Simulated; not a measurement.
Input file:

```yaml
crystal:
  periodic: [false, false, false]
  atoms:
    - {symbol: Ge, position_ang: [0.000000, -0.023941, 0.613820]}
    - {symbol: Na, position_ang: [0.000000, 0.013947, -1.962701]}
    - {symbol: H, position_ang: [0.000000, 1.407243, 0.529950]}
basis:
  gaussian: {orbitals: STO-3G, point_charges: [{charge: 1.00, position_ang: [3.808, -0.647, -0.500]}]}
correlation: {method: fic_nevpt4_sd, electrons: outside_noble_gas, active_space: {window: {electrons: 6, orbitals: 6}, states: [{multiplicity: 1, weights: [1, 1, 1, 1]}, {multiplicity: 3, weights: [1]}], root: 0}}
accuracy: high
```

```sh
$ dft run in.yaml --threads 1 --pin off --events-out ev --progress --plain --max-ram 2393MiB
```

Output:

```
393 factors; integrals over basis functions are off by at most 1.1e-8 eV
mean field evaluation 1: about -60192.5410 eV, gradient 9.6e0 eV
mean field evaluation 2: about -60192.6151 eV, gradient 9.8e0 eV
mean field evaluation 4: about -60192.9606 eV, gradient 8.2e-1 eV
mean field evaluation 8: about -60192.9668 eV, gradient 2.9e-3 eV
mean field -60192.96680661 eV, -2212.0507298845 hartree, gradient 5.6e-9 eV, S^2 0.000000; 0 other end points of the search recorded, 0 dependent functions left out; unrestricted orbitals would lower it
reference -60192.96680661 eV, -2212.0507298845 hartree; 22, 22 occupied and 6, 6 virtual orbitals, 393 factors
state -60193.93384045 eV, -2212.0862677229 hartree
state -60193.27832909 eV, -2212.0621781246 hartree
state -60191.48283249 eV, -2211.9961948416 hartree
state -60189.20343245 eV, -2211.9124284353 hartree
state -60193.93384045 eV, -2212.0862677229 hartree; corrected -60193.97580744 eV, -2212.0878099813 hartree
state -60193.27832909 eV, -2212.0621781246 hartree; corrected -60193.31613555 eV, -2212.0635674864 hartree
state -60191.48283249 eV, -2211.9961948416 hartree; corrected -60191.53717416 eV, -2211.9981918612 hartree
state -60189.20343245 eV, -2211.9124284353 hartree; corrected -60189.26070247 eV, -2211.9145330696 hartree
state -60194.67795204 eV, -2212.1136133194 hartree
state -60194.67795204 eV, -2212.1136133194 hartree; corrected -60194.71352854 eV, -2212.1149207316 hartree
Total energy: -60193.97580744 eV, -2212.0878099813 hartree
```

Ran on 1 thread of Arm Neoverse V1, shared host: 1.2 s wall, 0.09 GiB peak host memory.
